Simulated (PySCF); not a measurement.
Molecule: `InChI=1S/C4H3ClS/c5-4-2-1-3-6-4/h1-3H`.

Geometry (Å), atoms numbered from 1 in this order:
```xyz
9

Cl    2.7311    0.6217   -1.0237
C     1.1327    0.3865   -0.4609
C     0.5934   -0.7687    0.0407
C    -0.7701   -0.5948    0.4109
C    -1.2272    0.6750    0.1820
S    -0.0064    1.6853   -0.4862
H     1.1579   -1.6959    0.1351
H    -1.3903   -1.3875    0.8315
H    -2.2211    1.0784    0.3706
```

Geometry PBE0-D3(BJ)/def2-SVP throughout; GIAO in PySCF 2.14, gas phase, one conformer, non-relativistic; equivalent atoms averaged; functional PBE0.

Problem. How do the shifts δ (against HCl, TMS, CS2 at the same level) depend on the basis set? (ppm; last column core-seconds on shared hosts with different chips, so compare them loosely)

Solution. 
```
    basis set  functions    Cl1     C2     C5     C4     C3     S6    H9    H8    H7  core-s
       STO-3G         41   71.2  125.9  118.5  105.8  105.3  103.2  6.60  6.24  6.14     2.7
        6-31G         68  135.3  141.4  127.1  120.8  121.2  197.7  6.99  6.97  6.89     5.4
     pcSseg-0         68  175.0  155.8  142.2  135.2  134.3  215.2  6.71  6.76  6.61     4.8
       6-31G*         98  142.6  134.1  120.3  118.6  119.7  225.7  6.67  6.72  6.68     7.3
     def2-SVP        107  165.5  142.3  124.5  122.6  121.6  229.2  6.61  6.67  6.63       7
      cc-pVDZ        107  166.3  143.0  125.8  124.2  124.0  217.2  6.82  6.76  6.70     9.3
     pcSseg-1        131  191.3  145.5  131.3  130.9  131.1  240.6  6.91  6.96  6.96      11
  aug-cc-pVDZ        173  183.0  141.9  125.7  123.2  122.6  231.2  7.16  7.00  6.98      18
6-311+G(2d,p)        196  200.9  144.1  129.2  128.8  129.1  266.6  7.16  7.00  7.01      18
    def2-TZVP        216  201.4  146.0  130.0  130.7  130.7  272.9  7.11  7.04  7.02      21
      cc-pVTZ        230  185.8  144.9  129.7  129.9  129.9  239.1  7.09  6.95  6.92      27
     IGLO-III        258  201.4  149.3  132.8  133.0  133.1  270.5  7.08  6.93  6.97      30
     pcSseg-2        272  198.5  150.4  134.8  134.8  135.1  263.9  7.13  7.07  7.08      29
```

Problem. Which nucleus moves most, in ppm?

Solution. S6 (aromatic ring sulfur): from 103.2 ppm with STO-3G to 272.9 ppm with def2-TZVP. The smallest spread is 0.56 ppm, at H9. Proton shifts span only some 12 ppm, so a few tenths of a ppm matter as much there as several ppm in carbon.

Problem. Taking the largest basis, pcSseg-2 (272 functions), as the yardstick, rank the others by their worst heavy-atom deviation.

Solution. 6-311+G(2d,p) 6.3 ppm (196 functions), IGLO-III 6.6 ppm (258 functions), def2-TZVP 9.0 ppm (216 functions), pcSseg-1 23.3 ppm (131 functions), cc-pVTZ 24.8 ppm (230 functions), aug-cc-pVDZ 32.7 ppm (173 functions), def2-SVP 34.7 ppm (107 functions), cc-pVDZ 46.8 ppm (107 functions), pcSseg-0 48.7 ppm (68 functions), 6-31G* 55.9 ppm (98 functions), 6-31G 66.2 ppm (68 functions), STO-3G 160.7 ppm (41 functions).

A small basis that lands close on one nucleus may do so by chance; judge by the trend and by all nuclei.

Hardware used for the timed runs behind this: one thread of Arm Neoverse V1 or Arm Neoverse V2 (where recorded). Some machines were shared with other jobs.
